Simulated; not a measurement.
Born–Oppenheimer molecular dynamics of BH3O (5 atoms, charge 0, multiplicity 1). It starts at the highest image of a converged band. Of that band: Neighbouring images differ by up to 1.7 eV, so the band resolves the path poorly. A vibrational analysis at the climbing image gives one clearly imaginary mode, 1677i cm⁻¹: a first-order saddle point.

All numbers below come from UKS PBE-D4/6-31G* in the program.

```
ensemble                      : NVE (velocity Verlet)
time step                     : 0.5 fs
steps asked                   : 200
starting velocities drawn for : 300 K
seed                          : 11159
```

First frame:

```xyz
5
Properties=species:S:1:pos:R:3
B 0.040 0.205 -0.317
H 0.206 0.127 1.106
O -0.465 -0.929 -0.705
H -0.189 -0.687 0.631
H 0.407 1.283 -0.715
```

Problem. What does the run give?

Solution. The run went to its last step.

| Item | Value |
| --- | --- |
| steps done | 200 |
| time covered | 100 fs |
| mean temperature over the second half | 4556 K |
| spread of the potential energy over the second half | 12.6 meV per atom |
| mean potential energy of the second half above the start | -330.1 meV per atom |

The conserved energy stayed within 0.26 meV per atom of its start (net change -0.09 meV per atom), so the integration is sound. The system heated up, since it started high on the potential surface and ran downhill. A run of 0.1 ps of so small a system gives no equilibrium averages. The orbitals stay closed-shell, which can raise the energy where a bond breaks towards radicals; this wasn't checked here.

Problem. What happens to the structure?

Solution. The step under study would form H2–H4 and break B1–H2, O3–H4. These pairs go: H2–H4 1.02 → 0.73 Å, B1–H2 1.43 → 11.70 Å, O3–H4 1.39 → 12.73 Å. In the last frame they stand as after the step (other bonds may differ from the relaxed reactants and products). Also parted: B1–H4 1.32 → 11.86 Å. It ends as BHO + H2. Pairs count as bonded within 1.25 times the sum of covalent radii (0.12 Å more for H–H). The details hang on the random start.

Problem. How do temperature and energy run in time?

Solution. 
| time (fs) | T (K) | potential energy less start (eV) | conserved less start (meV/atom) |
| --- | --- | --- | --- |
| 0.0 | 300 | 0.000 | 0.00 |
| 5.0 | 81 | 0.085 | 0.07 |
| 10.0 | 182 | 0.046 | 0.07 |
| 15.0 | 1111 | -0.314 | 0.06 |
| 20.0 | 3473 | -1.231 | -0.20 |
| 25.0 | 4324 | -1.560 | 0.09 |
| 30.0 | 4678 | -1.698 | -0.10 |
| 35.0 | 4393 | -1.587 | 0.00 |
| 40.0 | 4504 | -1.630 | 0.07 |
| 45.0 | 4762 | -1.731 | -0.08 |
| 50.0 | 4572 | -1.657 | -0.03 |
| 55.0 | 4591 | -1.664 | 0.02 |
| 60.0 | 4267 | -1.538 | 0.13 |
| 65.0 | 4784 | -1.740 | -0.24 |
| 70.0 | 4444 | -1.607 | 0.10 |
| 75.0 | 4815 | -1.751 | -0.06 |
| 80.0 | 4318 | -1.558 | 0.01 |
| 85.0 | 4558 | -1.651 | -0.08 |
| 90.0 | 4432 | -1.602 | 0.13 |
| 95.0 | 4859 | -1.769 | -0.19 |
| 100.0 | 4595 | -1.666 | -0.09 |

The run took 3.8 min on 1 CPU thread of a shared host.
